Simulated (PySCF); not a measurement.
# thietane 1,1-dioxide (C3H6O2S): NMR shifts, electronic excitations and K edges in gas and solvents

Aim: compute the NMR shifts, electronic excitations and K edges of thietane 1,1-dioxide (C3H6O2S) (`O=S1(=O)CCC1`), and see what a dielectric continuum does where one was used.

Computed with PySCF 2.14.0, with density-fitted response routines of our own, on a single molecule, in the gas phase or a continuum. Atoms count from 0, in the outputs and in this text.

## (1) Starting geometry

12 atoms, charge 0, multiplicity 1; geometry from: GFN2-xTB.

Bonds of the start (Å): O0–S1 1.43, S1–O2 1.43, S1–C3 1.83, C3–C4 1.53, C4–C5 1.53, C5–S1 1.83, C3–H6 1.08, C3–H7 1.08, C4–H8 1.09, C4–H9 1.09, C5–H10 1.08, C5–H11 1.08.

## (2) Relaxing the molecule at PBE0-D3(BJ)/def2-SVP

The job: settings as JSON, then the geometry in Å.

```
{"job": {"xc": "PBE0", "basis": "def2-SVP", "d3": "d3bj", "grid": 1, "kind": "geom"}, "charge": 0, "multiplicity": 1}
O      1.728767     0.003355    -1.699727
S      1.223297     0.107570    -0.361275
O      2.161600     0.356007     0.693452
C     -0.293255     1.124301    -0.208921
C     -0.961708    -0.057557     0.497043
C     -0.006425    -1.177382     0.078189
H     -0.689440     1.325629    -1.197872
H     -0.204380     2.037221     0.367587
H     -0.933058     0.080410     1.576703
H     -1.994774    -0.224424     0.193102
H     -0.312418    -1.701812    -0.820075
H      0.282991    -1.874004     0.855768
```

What it wrote:

```text
step   0  E = -665.72523080  max force = 0.030267
step   1  E = -665.72871289  max force = 0.004332
step   2  E = -665.72878222  max force = 0.001625
step   3  E = -665.72880011  max force = 0.000952
step   4  E = -665.72880433  max force = 0.002195
step   5  E = -665.72881658  max force = 0.001639
step   6  E = -665.72883331  max force = 0.000326
step   7  E = -665.72883775  max force = 0.000327
optimisation converged
```

Wall time 1.7 min (1 thread, shared host).

Step by step:

| step | energy from step 0 (eV) | largest force component (eV/Å) |
| --- | --- | --- |
| 0 | 0.0000 | 1.5564 |
| 1 | -0.0948 | 0.2228 |
| 2 | -0.0966 | 0.0836 |
| 3 | -0.0971 | 0.0490 |
| 4 | -0.0972 | 0.1129 |
| 5 | -0.0976 | 0.0843 |
| 6 | -0.0980 | 0.0168 |
| 7 | -0.0982 | 0.0168 |

Close pairs (by a distance rule), those that changed most:

```
  bond  before (Å)  after (Å)  change (Å)
 S1–O2       1.433      1.458      +0.024
 O0–S1       1.435      1.455      +0.020
 C3–H6       1.084      1.099      +0.015
C5–H10       1.084      1.099      +0.014
C5–H11       1.083      1.098      +0.014
 C3–H7       1.083      1.098      +0.014
 S1–C3       1.832      1.820      -0.012
 S1–C5       1.832      1.820      -0.012
```

The end geometry stands in the next job.

```csv
at the end point,value
point group (found at 0.08 Å tolerance),Cs
"rotational constants (GHz, main isotopes)","4.964, 2.852, 2.683"
dipole moment (D),4.75
```

## (3) Nuclear shieldings: PBE0/pcSseg-1 in benzene

The job: settings as JSON, then the geometry in Å.

```
{"job": {"kind": "nmr", "xc": "PBE0", "basis": "pcSseg-1", "solvent": "benzene", "pop": true}, "charge": 0, "multiplicity": 1}
O      1.593298     0.169529    -1.668182
S      1.038100     0.170794    -0.323753
O      1.873075     0.414033     0.846258
C     -0.529094     1.081881    -0.164476
C     -1.164075    -0.172558     0.467121
C     -0.108792    -1.201562     0.015269
H     -0.905476     1.323452    -1.168068
H     -0.447014     1.985117     0.453673
H     -1.192981    -0.091898     1.561815
H     -2.178352    -0.387269     0.105060
H     -0.347439    -1.714026    -0.926798
H      0.272403    -1.908501     0.763392
```

With the program's defaults for keys left out, this is: GIAO PBE0/pcSseg-1 NMR shielding, non-relativistic, IEF-PCM benzene.

What it wrote:

```text
coarse grid: 10776 points
cycle   1  E = -665.7385443725  dE =  1.419e+00  |g| = 1.086e+00  |ddm| = 3.357e+00
cycle   2  E = -665.2070455402  dE =  5.315e-01  |g| = 2.012e+00  |ddm| = 2.369e+00
cycle   3  E = -665.9452854735  dE = -7.382e-01  |g| = 1.643e-01  |ddm| = 1.687e+00
cycle   4  E = -665.9510447638  dE = -5.759e-03  |g| = 6.678e-02  |ddm| = 1.878e-01
cycle   5  E = -665.9521097641  dE = -1.065e-03  |g| = 1.118e-02  |ddm| = 5.501e-02
cycle   6  E = -665.9521315055  dE = -2.174e-05  |g| = 5.506e-03  |ddm| = 1.347e-02
cycle   7  E = -665.9521363480  dE = -4.842e-06  |g| = 1.918e-03  |ddm| = 4.651e-03
final grid: 100024 points
cycle   8  E = -666.0114693428  dE = -1.012e-05  |g| = 1.279e-02  |ddm| = 2.533e-02
cycle   9  E = -666.0114134540  dE =  5.589e-05  |g| = 2.093e-02  |ddm| = 2.691e-02
cycle  10  E = -666.0115027590  dE = -8.931e-05  |g| = 2.353e-03  |ddm| = 1.713e-02
cycle  11  E = -666.0115037947  dE = -1.036e-06  |g| = 2.217e-04  |ddm| = 1.863e-03
cycle  12  E = -666.0115038024  dE = -7.612e-09  |g| = 1.491e-04  |ddm| = 2.707e-04
cycle  13  E = -666.0115038062  dE = -3.866e-09  |g| = 4.478e-05  |ddm| = 1.252e-04
cycle  14  E = -666.0115038066  dE = -3.529e-10  |g| = 9.666e-06  |ddm| = 3.740e-05
converged SCF energy = -666.0115038066

GIAO shielding tensors (ppm)
atom      isotropic    diamagn.    paramagn.     s11        s22        s33       span
  0 O       59.830     399.243    -339.413     48.675     51.191     79.624     30.949
  1 S      180.310    1051.000    -870.689     39.741    138.306    362.884    323.144
  2 O      115.266     400.609    -285.343     84.215     89.242    172.341     88.127
  3 C      112.226     257.297    -145.071     63.174    102.825    170.681    107.507
  4 C      175.249     249.871     -74.622    166.141    178.395    181.211     15.070
  5 C      112.174     257.264    -145.090     63.112    102.711    170.698    107.586
  6 H       27.241      30.565      -3.324     24.277     26.689     30.758      6.481
  7 H       27.353      29.896      -2.543     24.080     25.900     32.078      7.998
  8 H       29.155      30.115      -0.960     25.890     26.134     35.441      9.551
  9 H       29.266      29.147       0.119     25.501     26.170     36.127     10.626
 10 H       27.237      30.558      -3.321     24.278     26.669     30.762      6.484
 11 H       27.352      29.921      -2.570     24.084     25.902     32.069      7.986
```

Wall time 37 s (1 thread, shared host).

Shifts follow as δ = σ(reference) − σ, with reference shieldings (ppm) from runs at the same level and on the same kind of geometry: 1H TMS 31.25, 13C TMS 184.9, 17O H2O 338.8, 33S CS2 496. The references are single molecules in the same continuum, so shifts against H2O, NH3, PH3, H3PO4 or CFCl3 are not on the usual liquid scales and can be off by tens of ppm. Atoms listed in one row are averaged.

```
           atoms                         environment  σ (ppm)  δ (ppm)
          C3, C5                 sp3 CH2 bonded to S    112.2     72.7
              C4                   sp3 CH2 in a ring    175.2      9.6
H6, H7, H10, H11  hydrogen on an sp3 CH2 bonded to S    27.30     3.96
          H8, H9    hydrogen on an sp3 CH2 in a ring    29.21     2.04
          O0, O2                          S=O oxygen     87.5    251.2
              S1                      sulfone sulfur      180      315
```

The run also stored atomic charges by several schemes (e):

```
 atoms  Mulliken    IAO  Hirshfeld  ESP fit
O0, O2     -0.56  -0.88      -0.34    -0.56
    S1      0.95   1.94       0.51     1.05
C3, C5     -0.31  -0.47      -0.07    -0.31
    C4     -0.26  -0.27      -0.06    -0.03
```

Mayer bond orders: O0–S1 1.71, S1–O2 1.68, S1–C3 0.86, C3–C4 1.00, C4–C5 1.00, C5–S1 0.86.

Ring of atoms S1, C3, C4, C5: NICS(0) -3.4, NICS(1) -1.3, NICS(1)zz 0.8 ppm (means of both faces).

## (4) Shielding tensors: PBE0/pcSseg-1 in tetrahydrofuran

Settings changed since step 3:

```diff
@@ -1,2 +1,2 @@
-{"job": {"kind": "nmr", "xc": "PBE0", "basis": "pcSseg-1", "solvent": "benzene", "pop": true}, "charge": 0, "multiplicity": 1}
+{"job": {"kind": "nmr", "xc": "PBE0", "basis": "pcSseg-1", "solvent": "tetrahydrofuran", "pop": false}, "charge": 0, "multiplicity": 1}
 O      1.593298     0.169529    -1.668182
```

Method: GIAO PBE0/pcSseg-1 NMR shielding, non-relativistic, IEF-PCM tetrahydrofuran.

What it wrote:

```text
coarse grid: 10776 points
cycle   1  E = -665.7504979821  dE =  1.407e+00  |g| = 1.078e+00  |ddm| = 3.357e+00
cycle   2  E = -665.2782021400  dE =  4.723e-01  |g| = 1.930e+00  |ddm| = 2.220e+00
cycle   3  E = -665.9520798706  dE = -6.739e-01  |g| = 1.536e-01  |ddm| = 1.564e+00
cycle   4  E = -665.9571345000  dE = -5.055e-03  |g| = 6.079e-02  |ddm| = 1.721e-01
cycle   5  E = -665.9580181119  dE = -8.836e-04  |g| = 1.013e-02  |ddm| = 5.007e-02
cycle   6  E = -665.9580361662  dE = -1.805e-05  |g| = 4.779e-03  |ddm| = 1.187e-02
cycle   7  E = -665.9580397497  dE = -3.584e-06  |g| = 1.663e-03  |ddm| = 3.943e-03
final grid: 100024 points
cycle   8  E = -666.0173664705  dE = -1.137e-05  |g| = 1.246e-02  |ddm| = 2.505e-02
cycle   9  E = -666.0173178119  dE =  4.866e-05  |g| = 1.989e-02  |ddm| = 2.542e-02
cycle  10  E = -666.0173983116  dE = -8.050e-05  |g| = 2.179e-03  |ddm| = 1.586e-02
cycle  11  E = -666.0173991999  dE = -8.883e-07  |g| = 1.827e-04  |ddm| = 1.720e-03
cycle  12  E = -666.0173992059  dE = -5.985e-09  |g| = 1.042e-04  |ddm| = 2.162e-04
cycle  13  E = -666.0173992077  dE = -1.816e-09  |g| = 4.335e-05  |ddm| = 9.485e-05
cycle  14  E = -666.0173992080  dE = -3.242e-10  |g| = 9.477e-06  |ddm| = 3.437e-05
converged SCF energy = -666.0173992080

GIAO shielding tensors (ppm)
atom      isotropic    diamagn.    paramagn.     s11        s22        s33       span
  0 O       70.058     399.861    -329.803     55.518     61.219     93.435     37.917
  1 S      176.482    1051.217    -874.736     39.832    141.325    348.288    308.456
  2 O      123.870     401.239    -277.369     93.373     95.048    183.189     89.816
  3 C      111.318     257.150    -145.833     61.413    101.687    170.854    109.441
  4 C      175.204     249.889     -74.685    165.966    178.585    181.061     15.095
  5 C      111.260     257.117    -145.857     61.345    101.564    170.871    109.525
  6 H       27.083      30.365      -3.282     24.085     26.527     30.638      6.553
  7 H       27.238      29.744      -2.506     23.915     25.791     32.008      8.093
  8 H       29.087      30.060      -0.972     25.805     26.088     35.369      9.565
  9 H       29.132      28.971       0.161     25.305     26.030     36.061     10.756
 10 H       27.078      30.357      -3.279     24.086     26.507     30.643      6.557
 11 H       27.238      29.771      -2.533     23.919     25.796     31.999      8.080
```

It took 30 s on 1 thread, shared host.

This run: δ C3 74.0, C4 10.1, O0 244.8, S1 319, H6 4.08, H8 2.13 ppm (means over like atoms).

## (5) TDDFT and polarisability: PBE0/def2-SVPD

Settings changed since step 4:

```diff
@@ -1,2 +1,2 @@
-{"job": {"kind": "nmr", "xc": "PBE0", "basis": "pcSseg-1", "solvent": "tetrahydrofuran", "pop": false}, "charge": 0, "multiplicity": 1}
+{"job": {"kind": "uv", "xc": "PBE0", "basis": "def2-SVPD", "dynamic": true, "nstates": 6, "ntriplets": 0}, "charge": 0, "multiplicity": 1}
 O      1.593298     0.169529    -1.668182
```

With the program's defaults for keys left out, this is: TDDFT PBE0/def2-SVPD, vertical, gas phase, core orbitals frozen in the response.

What it wrote:

```text
coarse grid: 10776 points
cycle   1  E = -665.4592688589  dE =  1.378e+00  |g| = 1.036e+00  |ddm| = 4.777e+00
cycle   2  E = -664.8135351987  dE =  6.457e-01  |g| = 2.097e+00  |ddm| = 3.623e+00
cycle   3  E = -665.6636706635  dE = -8.501e-01  |g| = 1.686e-01  |ddm| = 2.655e+00
cycle   4  E = -665.6697278401  dE = -6.057e-03  |g| = 7.470e-02  |ddm| = 3.232e-01
cycle   5  E = -665.6711281714  dE = -1.400e-03  |g| = 8.945e-03  |ddm| = 1.081e-01
cycle   6  E = -665.6711423371  dE = -1.417e-05  |g| = 5.158e-03  |ddm| = 1.838e-02
cycle   7  E = -665.6711470401  dE = -4.703e-06  |g| = 1.882e-03  |ddm| = 6.060e-03
final grid: 100024 points
cycle   8  E = -665.7563565700  dE = -1.219e-05  |g| = 1.201e-02  |ddm| = 7.783e-02
cycle   9  E = -665.7562962125  dE =  6.036e-05  |g| = 2.054e-02  |ddm| = 3.780e-02
cycle  10  E = -665.7563884328  dE = -9.222e-05  |g| = 2.551e-03  |ddm| = 2.481e-02
cycle  11  E = -665.7563897405  dE = -1.308e-06  |g| = 3.057e-04  |ddm| = 3.278e-03
cycle  12  E = -665.7563897532  dE = -1.265e-08  |g| = 2.232e-04  |ddm| = 6.318e-04
cycle  13  E = -665.7563897627  dE = -9.533e-09  |g| = 3.764e-05  |ddm| = 2.305e-04
cycle  14  E = -665.7563897630  dE = -2.817e-10  |g| = 9.753e-06  |ddm| = 7.083e-05
converged SCF energy = -665.7563897630

Static polarisability (au): isotropic 60.290, principal 56.959 57.563 66.347

Singlet excitations
state   eV       nm        f      main configurations
  1   7.4948    165.4   0.00197   H->L+1 0.91
  2   7.5914    163.3   0.04334   H->L 0.94
  3   7.8056    158.8   0.01203   H->L+2 0.92
  4   8.0485    154.0   0.01282   H-1->L+1 0.51, H-1->L 0.26, H->L+3 0.16
  5   8.1186    152.7   0.04435   H->L+3 0.55, H-1->L+1 0.19, H-1->L+2 0.11
  6   8.1676    151.8   0.00057   H-1->L+3 0.76, H-1->L+5 0.16
```

Wall time 63 s (1 thread, shared host).

The orbitals next to the gap, with their largest atomic shares:

```
orbital     eV                      atoms
 HOMO−3  -9.41  O0 46 %, O2 38 %, S1 10 %
 HOMO−2  -9.32  O2 34 %, O0 27 %, S1 14 %
 HOMO−1  -8.91   O0 46 %, O2 39 %, S1 6 %
   HOMO  -8.40  O2 29 %, O0 20 %, C5 16 %
   LUMO   0.27  S1 19 %, C4 15 %, H9 12 %
 LUMO+1   0.50    S1 35 %, C5 8 %, C3 8 %
 LUMO+2   0.72    S1 24 %, H8 9 %, C4 9 %
```

With each of the 6 states as a Gaussian band of 0.4 eV half-width at 1/e, the curve within the window shown has maxima at 156 nm (ε 3,300) L/(mol cm). Beyond the last state computed it falls off for lack of states. The curve at chosen wavelengths:

nm, ε (L/mol/cm) and a bar:
```
      146       1071 #########
      147       1377 ############
      149       2029 ##################
      150       2339 #####################
      151       2614 ########################
      153       3022 ############################
      154       3147 #############################
      155       3222 ##############################
      157       3250 ##############################
      158       3214 ##############################
      159       3151 #############################
      161       2946 ###########################
      162       2804 ##########################
      163       2638 ########################
      164       2448 ######################
      166       2015 ##################
      167       1784 ################
      168       1552 ##############
      170       1116 ##########
      171        921 ########
      172        748 ######
      174        468 ###
      175        361 ##
      176        274 ##
      178        151 
      179        110
```

Ground-state properties from the same run:

```csv
property,computed
dipole moment (D),5.05
polarisability (Å³),8.93
HOMO–LUMO gap (eV),8.67
−ε(HOMO) (eV),8.40
C6 with itself (au),1645
```

[end of part 1 of 2]
